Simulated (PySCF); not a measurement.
Predicted microwave data (PBE0/pcSseg-1 in PySCF (dipole) on a GFN2-xTB geometry, gas phase) for one isomer of C5H8:

| Property | Result |
| --- | --- |
| Rotational constants | A = 8426, B = 3649, C = 2676 MHz |
| Dipole components | \|μa\| = 0.63 D, \|μb\| = 0.00 D, \|μc\| = 0.00 D |
| Inertial defect | -9.66 u·Å² |
| κ | -0.66 |

Question: Which structure is it? (One computed conformer of each.)
A. `[CH:1]#[C:2][CH2:3][CH2:4][CH3:5]` with C2–C3–C4–C5 180°
B. `[CH:1]1=[CH:2][CH2:3][CH2:4][CH2:5]1` with C1–C2–C3–C4 -11°, C2–C3–C4–C5 17°, C3–C4–C5–C1 -17°, C2–C1–C5–C4 11°
C. 3-methyl-1,2-butadiene (`C=C=C(C)C`)
D. `[CH3:1][CH2:2][CH:3]1[CH:4]=[CH:5]1` with C1–C2–C3–C4 86°

Answer: C. It is C=C=C(C)C, an asymmetric top, point group C2v. The candidates at the same level (rigid rotor, commonest isotopes):

| SMILES | A (MHz) | B (MHz) | C (MHz) | μa (D) | μb (D) | μc (D) | Δ (u·Å²) | point group | rotor |
| --- | --- | --- | --- | --- | --- | --- | --- | --- | --- |
| C#CCCC | 23390 | 2274 | 2156 | 0.85 | 0.09 | 0.00 | -9.44 | Cs | near-prolate asymmetric top |
| C1=CCCC1 | 7397 | 7342 | 3987 | 0.00 | 0.20 | 0.06 | -10.39 | Cs | near-oblate asymmetric top |
| CCC1C=C1 | 14023 | 3262 | 2953 | 0.32 | 0.05 | 0.20 | -19.83 | C1 | near-prolate asymmetric top |
| C=C=C(C)C | 8426 | 3649 | 2676 | 0.63 | 0.00 | 0.00 | -9.66 | C2v | asymmetric top |

`CCC1C=C1` has A 66 % too high; `C1=CCCC1` has B 101 % too high; `C#CCCC` has A 178 % too high. In the right answer the symmetry axis of this C2v structure is a, so μb and μc vanish by symmetry. No structure here is proved a minimum.

Timing: 4 timed runs behind this (PBE0/pcSseg-1 NMR shielding; inputs of 13 atoms) took 6.9 to 14 s of wall time each, on one thread (processor not recorded).
